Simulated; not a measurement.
Input:

Input:
```yaml
crystal:
  periodic: [false, false, false]
  atoms:
    - {symbol: O, position_ang: [1.13995611, -0.25449883, 0.02054648]}
    - {symbol: O, position_ang: [0.00546174, 0.47936869, 0.02574851]}
    - {symbol: O, position_ang: [-1.14541786, -0.22486987, -0.04629499]}
basis:
  gaussian:
    orbitals: def2-TZVP
hamiltonian:
  xc: {name: PBE0}
total_charge: -1
magnetization: {spin_polarized: true, initial_magnetization: 1}
```

Problem. What final total energy does it print?

Solution. -225.35822 Eh (PBE0/def2-TZVP). The basis has 93 functions.
